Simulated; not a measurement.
The C1–Cl2 bond of CH3Cl (SMILES CCl) is stretched (multiplicity 1, the rest rigid).
Geometry at rest (charge 0, multiplicity 1):
```xyz
5

C     -1.13203    -0.05804    -0.02637
Cl     0.65954     0.03382     0.01537
H     -1.42222    -0.70024    -0.85239
H     -1.47516    -0.47157     0.91713
H     -1.52253     0.94519    -0.16770
```

Frozen-core correlation.

Programs: an electronic-structure code (Gaussian basis) for Hartree–Fock, density functionals and correlated methods. Values without a source in brackets are computed.

Energies above the point at 1.794 Å (the B3LYP-D3(BJ) bond length), FIC-MRCISD+Q on CASSCF(6,4)/cc-pV(T+d)Z (kcal/mol): 10.17 at 1.615 Å; 6.48 at 1.974 Å; 88.54 at 5.742 Å.

### Question
Take the last value as the depth D of a Morse curve D(1 − e^(−a(R − R₀)))², fit a and R₀ to the two near points, and test it at 2.422 and 3.140 Å.

### Answer

With D = 88.5, both near points (counted from the curve's value at 1.794 Å) are met by a = 1.69 Å⁻¹ and R₀ = 1.787 Å, so k = 2Da² = 508 kcal/(mol Å²). The curve then gives 38.4 and 71.5 kcal/mol; the level itself gives 40.8 and 78.1, so Morse is off by -2.4 and -6.5.

Doubts at one or more of the structures used: active orbitals that take no part (FIC-MRCISD+Q on CASSCF(6,4)/cc-pV(T+d)Z).

The program is a quantum-chemistry and plane-wave code.
